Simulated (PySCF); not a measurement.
Rock-salt MgS was calculated with evGW@PBE (PySCF, GTH pseudopotentials, Gaussian basis).

The cell has the measured lattice: a = 5.203 Å, b = 5.203 Å, c = 5.203 Å, α = 90.00°, β = 90.00°, γ = 90.00°.

Q: Predict the band gap and smallest direct gap on the k points sampled.

A: 
- band gap: 5.08 eV ± 0.09
- smallest direct gap on the k points sampled: 5.86 eV ± 0.07

Note: cell and atoms aren't relaxed at this level.

A ± is the spread of the extrapolation or the statistical error.

The computed numbers hold no vibrational or temperature effects.
